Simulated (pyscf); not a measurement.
A first-order saddle from PySCF, ωB97X-D3(BJ)/def2-SVP:

```
Al
C 1 1.9389
H 2 1.1026 1 111.50
H 2 1.1031 3 107.88 1 123.30
H 2 1.1036 3 106.92 4 115.11
C 1 1.9872 2 121.25 3 163.89
H 6 1.1002 1 113.73 2 171.89
H 6 1.1012 7 108.83 1 -148.04
H 6 1.1101 7 106.29 8 -109.74
F 1 2.0496 2 102.01 3 66.50
B 10 1.3905 1 100.00 2 109.29
F 11 1.3096 10 117.33 1 107.57
F 11 1.3145 12 122.75 10 -157.14
Cl 1 2.1169 2 120.36 3 -45.54
```

Surface: singlet, charge 0. Lowest wavenumbers (cm⁻¹): 206i, 33, 85, 98, 125.

Which two sides does it connect, and which bonds change?

boron trifluoride (F–B(F)–F) + H₃C–Al(CH₃)–Cl ⇌ H₃C–B(F)–F + H₃C–Al(F)–Cl, a four-centre exchange read from left to right: B–F, Al–C broken and B–C, Al–F formed. At ωB97M-D3(BJ)/def2-TZVP it lies -1.6 kcal/mol from the left side and +12.6 kcal/mol from the right (each side as separated species at their lowest minima found). On the reactant side the descent ends in an adduct with a Al–F contact, 5.2 kcal/mol under the separated species and 2.2 kcal/mol under the saddle at ωB97X-D3(BJ)/def2-TZVP. At ωB97M-D3(BJ) the saddle lies under the separated reactants, which points to a path from their complex (located at ωB97X-D3(BJ) alone). What is counted as formed (Al–F) is already present as a longer contact in the reactant adduct; forming that adduct is a step of its own. This is the saddle that the search found; another between the same sides may lie lower.
